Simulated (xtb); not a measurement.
xtb input (GFN2-xTB):

```bash
xtb mol.xyz --gfn 2 --sp --chrg 0 --uhf 2
```
mol.xyz:
```
9

C      0.00214948     0.86797098     0.00149051
C      0.75058129    -0.43583539    -0.00746307
C     -0.75273077    -0.43213559     0.00597256
H      0.01171755     1.45362880     0.91078734
H     -0.00451006     1.45678848    -0.90578946
H      1.25028356    -0.72912596    -0.92080071
H      1.26651116    -0.73228564     0.89577609
H     -1.25388730    -0.72608269     0.91830178
H     -1.27011491    -0.72292301    -0.89827503
```

End of the output:

```
         :::::::::::::::::::::::::::::::::::::::::::::::::::::
         ::                     SUMMARY                     ::
         :::::::::::::::::::::::::::::::::::::::::::::::::::::
         :: total energy              -9.079727252653 Eh    ::
         :: gradient norm              0.367474645456 Eh/a0 ::
         :: HOMO-LUMO gap              4.536646399606 eV    ::
         ::.................................................::
         :: SCC energy                -9.235170744705 Eh    ::
         :: -> isotropic ES            0.002211280055 Eh    ::
         :: -> anisotropic ES          0.002065980871 Eh    ::
         :: -> anisotropic XC          0.007836844513 Eh    ::
         :: -> dispersion             -0.002979509430 Eh    ::
         :: repulsion energy           0.155443492052 Eh    ::
         :: add. restraining           0.000000000000 Eh    ::
         :: total charge               0.000000000002 e     ::
         :::::::::::::::::::::::::::::::::::::::::::::::::::::

           -------------------------------------------------
          |                Property Printout                |
           -------------------------------------------------

    * Orbital Energies and Occupations

         #    Occupation            Energy/Eh            Energy/eV
      -------------------------------------------------------------
         1        2.0000           -0.6341199             -17.2553
         2        2.0000           -0.5607743             -15.2594
         3        2.0000           -0.5607743             -15.2594
         4        2.0000           -0.5226248             -14.2213
         5        2.0000           -0.4972977             -13.5322
         6        2.0000           -0.4448381             -12.1047
         7        2.0000           -0.4448381             -12.1047
         8        1.5000           -0.4185893             -11.3904
         9        1.5000           -0.4185892             -11.3904
        10        1.0000           -0.0483191              -1.3148 (HOMO)
        11                          0.1183996               3.2218 (LUMO)
        12                          0.1256491               3.4191
        13                          0.1256492               3.4191
Note: The following floating-point exceptions are signalling: IEEE_UNDERFLOW_FLAG IEEE_DENORMAL
normal termination of xtb
        14                          0.1795306               4.8853
        15                          0.2936998               7.9920
        16                          0.2936999               7.9920
        17                          0.3513679               9.5612
        18                          0.3513680               9.5612
      -------------------------------------------------------------
                  HL-Gap            0.1667187 Eh            4.5366 eV
             Fermi-level           -0.1917745 Eh           -5.2185 eV

     #   Z          covCN         q      C6AA      α(0)
     1   6 C        3.804    -0.071    21.846     6.654
     2   6 C        3.804    -0.071    21.846     6.654
     3   6 C        3.804    -0.071    21.846     6.654
     4   1 H        0.925     0.035     2.513     2.479
     5   1 H        0.925     0.035     2.513     2.479
     6   1 H        0.925     0.035     2.513     2.479
     7   1 H        0.925     0.035     2.513     2.479
     8   1 H        0.925     0.035     2.513     2.479
     9   1 H        0.925     0.035     2.513     2.479

 Mol. C6AA /au·bohr⁶  :        552.099477
 Mol. C8AA /au·bohr⁸  :      11735.450281
 Mol. α(0) /au        :         34.835284

Wiberg/Mayer (AO) data.
largest (>0.10) Wiberg bond orders for each atom

 ---------------------------------------------------------------------------
     #   Z sym  total        # sym  WBO       # sym  WBO       # sym  WBO
 ---------------------------------------------------------------------------
     1   6 C    3.242 --     5 H    0.965     4 H    0.965     3 C    0.651
                             2 C    0.651
     2   6 C    3.242 --     6 H    0.965     7 H    0.965     3 C    0.651
                             1 C    0.651
     3   6 C    3.242 --     8 H    0.965     9 H    0.965     2 C    0.651
                             1 C    0.651
     4   1 H    0.986 --     1 C    0.965
     5   1 H    0.986 --     1 C    0.965
     6   1 H    0.986 --     2 C    0.965
     7   1 H    0.986 --     2 C    0.965
     8   1 H    0.986 --     3 C    0.965
     9   1 H    0.986 --     3 C    0.965
 ---------------------------------------------------------------------------

Topologies differ in total number of bonds
Writing topology from bond orders to xtbtopo.mol

molecular dipole:
                 x           y           z       tot (Debye)
 q only:        0.000      -0.000      -0.000
   full:        0.000      -0.000      -0.000       0.000
molecular quadrupole (traceless):
                xx          xy          yy          xz          yz          zz
 q only:       -0.054      -0.000      -0.054       0.001      -0.000       0.108
  q+dip:       -1.275      -0.000      -1.275       0.034      -0.007       2.550
   full:       -0.791      -0.000      -0.791       0.021      -0.004       1.583

           -------------------------------------------------
          | TOTAL ENERGY               -9.079727252653 Eh   |
          | GRADIENT NORM               0.367474645456 Eh/α |
          | HOMO-LUMO GAP               4.536646399606 eV   |
           -------------------------------------------------

------------------------------------------------------------------------
------------------------------------------------------------------------
 total:
 SCF:
```
